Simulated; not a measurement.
1T (CdI2-type) VSe2 was calculated with HSE06 (PAW).

Run with plane-wave cutoff 460 eV, 9×9×4 k mesh (along the axes of the cell as run), Fermi–Dirac smearing 0.05 eV, spin-polarised with parallel moments, scalar-relativistic PAW data made under PBE.

Cell (measured lattice):

```
VSe2
1.0
    3.35800     0.00000     0.00000
   -1.67900     2.90811     0.00000
    0.00000     0.00000     6.10700
V Se
1 2
Direct
  0.00000   0.00000   0.00000
  0.33333   0.66667   0.25241
  0.66667   0.33333   0.74759
```
Starting moments (μB, in the order of the record's atoms V Se Se): 2.0 0.0 0.0.

Estimate the magnetic moment (largest site, within a sphere) that the calculation returns.


- magnetic moment (largest site, within a sphere): 1.24 μB

The run finds no gap.

Note: the magnetic order was assumed, not searched for or taken from measurement; cell and atoms aren't relaxed at this level (largest force 0.23 eV/Å, pressure 2.5 GPa).

Moments are spin moments.

It cost around 13 core-minutes (rough) of CPU time.

The program is a code for electronic structure.
